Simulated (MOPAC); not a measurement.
# C3H4N2 (SMILES [H]/N=C1/C=NC1): PM6-D3(3 orbitals) (COSMO acetonitrile, active occupied 1, ci CISDT, root 1)

Aim: the energy difference between two shapes of C3H4N2 at PM6-D3(3 orbitals) (COSMO acetonitrile, active occupied 1, ci CISDT, root 1), from 2 runs. 

Program for the calculation: MOPAC 23.2.5.

5 further runs of the same task are left out: 2 that didn't finish, 3 set aside as unsound or not needed.

## 1. Starting point

The species is C3H4N2 (9 atoms), meant as a singlet with charge 0. As SMILES, `[H]/N=C1/C=NC1`. Geometry: relaxed at GFN2-xTB.

Bond lengths: N1–C2 1.247 Å, C2–C3 1.469 Å, C3–N4 1.284 Å, C2–C5 1.537 Å, N4–C5 1.483 Å, N1–H6 1.018 Å, C3–H7 1.075 Å, C5–H8 1.089 Å, C5–H9 1.089 Å. Some angles: N1–C2–C3 134.8°, N1–C2–C5 141.0°, C3–C2–C5 84.1°, C2–C3–N4 96.7°, C3–N4–C5 93.2°, C2–C5–N4 86.0°, C2–N1–H6 116.2°, C2–C3–H7 135.2°, N4–C3–H7 128.2°, C2–C5–H8 116.3°.

## 2. The excited states at PM6-D3(3 orbitals) (COSMO acetonitrile, active occupied 1, ci CISDT, root 1)

Contents of run.mop:

```
PL RELSCF=0.1 ITRY=400 MECI CHARGE=0 DAMP=0.2 CISDT ++
C.I.=(3,1) EPS=35.7 CAMP-KING 1SCF PM6-D3 AUX(PRECISION=6) THREADS=1
job C3H4N2
N=C1C=NC1
N     -0.453730     1.616430    -0.683740
C     -0.035990     0.514160    -0.278280
C      1.215770    -0.239490    -0.433020
N      0.878370    -1.240030     0.297060
C     -0.463290    -0.679310     0.590350
H     -1.391810     1.878830    -0.387310
H      2.142500    -0.079590    -0.954370
H     -1.273170    -1.294370     0.200300
H     -0.618670    -0.476630     1.649020
```

Command:

```
$ mopac run.mop
```

run.out:

```text
MOPAC v23.2.5
PM6-D3 CALCULATION RESULTS
[...]
           Empirical Formula: C3 H4 N2  =     9 atoms
      MOLECULAR POINT GROUP   :   Cs
[...]
     SCF FIELD WAS ACHIEVED
[...]
          FINAL HEAT OF FORMATION =         70.81069 KCAL/MOL =     296.27192 KJ/MOL
          VAN DER WAALS AREA      =        103.57 SQUARE ANGSTROMS
          DIELECTRIC ENERGY       =         -0.44398 EV
          COSMO AREA              =        103.57 SQUARE ANGSTROMS
          COSMO VOLUME            =         87.86 CUBIC ANGSTROMS
          IONIZATION POTENTIAL    =         10.834587 EV          STATE:   1 SINGLET A'
          HOMO LUMO ENERGIES (EV) =        -10.835 -0.530
          NO. OF FILLED LEVELS    =         13
          MOLECULAR WEIGHT        =         68.0780         POINT GROUP:  Cs
[...]
                             CARTESIAN COORDINATES
   1    N       -0.453730000     1.616430000    -0.683740000
   2    C       -0.035990000     0.514160000    -0.278280000
   3    C        1.215770000    -0.239490000    -0.433020000
   4    N        0.878370000    -1.240030000     0.297060000
   5    C       -0.463290000    -0.679310000     0.590350000
   6    H       -1.391810000     1.878830000    -0.387310000
   7    H        2.142500000    -0.079590000    -0.954370000
   8    H       -1.273170000    -1.294370000     0.200300000
   9    H       -0.618670000    -0.476630000     1.649020000
           Empirical Formula: C3 H4 N2  =     9 atoms
      MOLECULAR POINT GROUP   :   Cs
[...]
              NET ATOMIC CHARGES AND DIPOLE CONTRIBUTIONS
  ATOM NO.   TYPE          CHARGE      No. of ELECS.   s-Pop       p-Pop
    1          N          -0.433611        5.4336     1.67984     3.75378
    2          C           0.161939        3.8381     1.11718     2.72088
    3          C          -0.021032        4.0210     1.14238     2.87865
    4          N          -0.287345        5.2873     1.74743     3.53991
    5          C          -0.287102        4.2871     1.12324     3.16386
    6          H           0.274460        0.7255     0.72554
    7          H           0.208892        0.7911     0.79111
    8          H           0.191908        0.8081     0.80809
    9          H           0.191892        0.8081     0.80811
 DIPOLE           X         Y         Z       TOTAL
 POINT-CHG.    -1.208     0.470     0.264     1.323
 HYBRID        -1.031     0.207     0.352     1.109
 SUM           -2.240     0.678     0.616     2.420
[...]
 * JOB ENDED NORMALLY *
[...]
```

Wall time 0.1 s (1 thread of Arm Neoverse N1, shared host).

The roots found:

```csv
excited state,energy (eV),label
1,3.078,triplet
2,3.723,singlet
3,5.229,triplet
4,5.424,singlet
5,8.383,singlet
6,9.326,triplet
7,10.658,singlet
8,15.508,singlet
```

## 3. The distorted shape, same level

Contents of mol.mop:

```
PM6-D3 CAMP-KING MECI C.I.=(3,1) EPS=35.7 ITRY=400 PL ++
DAMP=0.2 RELSCF=0.1 1SCF CISDT AUX(PRECISION=6) T=10M THREADS=1
excited of C3H4N2

N     -0.453730     1.616430    -0.683740
C     -0.035990     0.514160    -0.278280
C      1.300212     0.010918    -0.615739
N      0.878370    -1.240030     0.297060
C     -0.463290    -0.679310     0.590350
H     -1.391810     1.878830    -0.387310
H      2.142500    -0.079590    -0.954370
H     -1.273170    -1.294370     0.200300
H     -0.618670    -0.476630     1.649020
```

Command:

```
$ mopac mol.mop
```

mol.out:

```text
MOPAC v23.2.5
PM6-D3 CALCULATION RESULTS
[...]
           Empirical Formula: C3 H4 N2  =     9 atoms
      MOLECULAR POINT GROUP   :   Cs
[...]
     SCF FIELD WAS ACHIEVED
[...]
          FINAL HEAT OF FORMATION =        110.69345 KCAL/MOL =     463.14138 KJ/MOL
          VAN DER WAALS AREA      =        105.90 SQUARE ANGSTROMS
          DIELECTRIC ENERGY       =         -0.49159 EV
          COSMO AREA              =        105.90 SQUARE ANGSTROMS
          COSMO VOLUME            =         90.77 CUBIC ANGSTROMS
          IONIZATION POTENTIAL    =         10.337619 EV          STATE:   1 SINGLET A'
          HOMO LUMO ENERGIES (EV) =        -10.338 -1.631
          NO. OF FILLED LEVELS    =         13
          MOLECULAR WEIGHT        =         68.0780         POINT GROUP:  Cs
[...]
                             CARTESIAN COORDINATES
   1    N       -0.453730000     1.616430000    -0.683740000
   2    C       -0.035990000     0.514160000    -0.278280000
   3    C        1.300212000     0.010918000    -0.615739000
   4    N        0.878370000    -1.240030000     0.297060000
   5    C       -0.463290000    -0.679310000     0.590350000
   6    H       -1.391810000     1.878830000    -0.387310000
   7    H        2.142500000    -0.079590000    -0.954370000
   8    H       -1.273170000    -1.294370000     0.200300000
   9    H       -0.618670000    -0.476630000     1.649020000
           Empirical Formula: C3 H4 N2  =     9 atoms
      MOLECULAR POINT GROUP   :   Cs
[...]
              NET ATOMIC CHARGES AND DIPOLE CONTRIBUTIONS
  ATOM NO.   TYPE          CHARGE      No. of ELECS.   s-Pop       p-Pop
    1          N          -0.430588        5.4306     1.68567     3.74492
    2          C           0.180882        3.8191     1.11329     2.70583
    3          C           0.006949        3.9931     1.18833     2.80472
    4          N          -0.353816        5.3538     1.83961     3.51421
    5          C          -0.234105        4.2341     1.11175     3.12236
    6          H           0.270025        0.7300     0.72998
    7          H           0.165746        0.8343     0.83425
    8          H           0.197533        0.8025     0.80247
    9          H           0.197375        0.8026     0.80263
 DIPOLE           X         Y         Z       TOTAL
 POINT-CHG.    -1.915     0.669     0.474     2.083
 HYBRID        -0.891     0.111     0.339     0.960
 SUM           -2.806     0.780     0.813     3.024
[...]
 * JOB ENDED NORMALLY *
[...]
```

Run time: 0.12 s. Hardware: 1 thread of Arm Neoverse N1, shared host.

The roots found:

```csv
excited state,energy (eV),label
1,1.150,triplet
2,4.364,singlet
3,4.704,triplet
4,5.090,singlet
5,6.231,singlet
6,7.952,triplet
7,9.112,singlet
8,14.861,singlet
```

## 4. Results

Level: PM6-D3(3 orbitals) (COSMO acetonitrile, active occupied 1, ci CISDT, root 1).

| quantity | value |
| --- | --- |
| first shape: dipole moment | 2.42 D |
| first shape: HOMO energy | -10.84 eV |
| first shape: LUMO energy | -0.53 eV |
| first shape: HOMO–LUMO gap | 10.31 eV |
| first shape: heat of formation | 70.8 kcal/mol |
| first shape: lowest excitation energy within this active space | 3.08 eV |
| distorted shape: dipole moment | 3.02 D |
| distorted shape: HOMO energy | -10.34 eV |
| distorted shape: LUMO energy | -1.63 eV |
| distorted shape: HOMO–LUMO gap | 8.71 eV |
| distorted shape: heat of formation | 110.7 kcal/mol |
| distorted shape: lowest excitation energy within this active space | 1.15 eV |
| energy change with the atoms displaced | 1.729 eV |

**Reading.** With the atoms displaced the energy rises by 1.73 eV (40 kcal/mol). The first shape isn't relaxed at this level, so the change isn't measured from a minimum.
